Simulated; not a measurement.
## What a proton shuttle does

CH₃NOS ([NH2][C]([OH])[S]) → CH₃NOS ([NH2][C]([O])[SH]) (links in brackets), a 1,3-hydrogen shift, has a barrier of 1.239 eV above its start structure and a step energy of -0.030 eV. One HF is now added to the ring of the saddle, taking the hydrogen and handing on one of its own. Gas-phase electronic energies, without zero-point energy, by CCSD(T) at an estimated basis limit (MP2 extrapolated from triple and quadruple zeta, plus CCSD(T) − MP2 in triple zeta); the program, def2-TZVPP and QZVPP, frozen cores, on PBE0-D4/def2-TZVP structures. Extrapolation: Hartree–Fock as exp(−7.88 √X), correlation as X^−2.97. Each barrier counts from its own start structure, which holds all the molecules, is reached by relaxing down from the saddle and may not be the deepest complex; no counterpoise correction.

Problem. What are the barrier and the step energy with the shuttle? (To be estimated.)

Solution. Computed: Barrier 0.460 eV, 0.778 eV lower than without; step energy -0.028 eV, both from the start structure. Counted from all the molecules apart, the saddle lies at -0.034 eV with the shuttle and at 1.239 eV without; the shuttle binds to the reactant by 0.494 eV. At the saddle the angle at each passing proton is O–H···S 112° without the shuttle, against O–H···F 164° and F–H···S 154° with it. Bringing in the extra molecule costs entropy, which these electronic energies leave out.

The T1 diagnostic stays at or below 0.017.

For scale, one of the runs: CCSD(T)/def2-TZVPP, 222 basis functions (an equivalent command: `dft run in.yaml --threads 4`). Hardware: 4 CPU threads, shared host. Wall time 110 s; peak host memory 3.7 GiB.
